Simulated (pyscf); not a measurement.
Routes from F–C(F)(SiH₃)–O–SiH₃ (SMILES FC(F)([SiH3])O[SiH3])

Candidate steps break at most two bonds and form at most two. Each was searched with GFN2-xTB (tblite) first. Optimised with ωB97X-D3(BJ)/def2-SVP in PySCF. Energies: ωB97M-D3(BJ)/def2-TZVP, kcal/mol, from the reactant's lowest minimum found, singlet surface; ΔG‡ with ideal gas, 1 atm, RRHO with modes under 100 cm⁻¹ raised to 100, one conformer, R ln 2 for chiral ones without a mode under 150 cm⁻¹.

| products | type | ΔE‡ | ΔE | ΔG‡ 298 K | ΔG‡ 900 K | ν‡ (cm⁻¹) |
|---|---|---|---|---|---|---|
| F–SiH₃ + F–C:–O–SiH₃ [singlet] | 1,1-elimination | 27.9 | +15.2 | 26.9 | 27.3 | 281i |
| H₃Si–SiH₃ + O=C(F)–F | elimination | 73.7 | +27.8 | 73.5 | 76.1 | 560i |

Plain bond fissions and candidates not yet searched are not listed, and one of them may be faster. Each barrier is that of the saddle found; lower ones may exist.
